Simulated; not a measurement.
Trial structure: H2N (intended: SMILES [NH2]), every atom displaced at random, sigma 0.10 A.

```xyz
3

N     -0.0742     0.2824     0.0467
H     -0.7748    -0.1331     0.0048
H      0.8489    -0.1493    -0.0515
```
Charge 0, spin multiplicity 2.

### Question
Describe the outcome of relaxing it with PBE-D3(BJ)/def2-TZVP, unrestricted as run.

### Answer
After 6 energy evaluations the energy has fallen by 164.0 kJ/mol and the intended bonds are there. The end point (C2v): minimum.

Final geometry:
```xyz
3

N     -0.0050     0.4292     0.0674
H     -0.8054    -0.2279    -0.0090
H      0.8104    -0.2013    -0.0584
```

At the end point <S²> = 0.75. Bonds are judged by distance (1.2 times the sum of covalent radii, 1.32 for bridging hydrogen, 1.5 where pieces are held stiffly; atoms across a flat four-ring of two O, N, S or halogen bridges, and doubly bridged s-block atoms, are not joined).
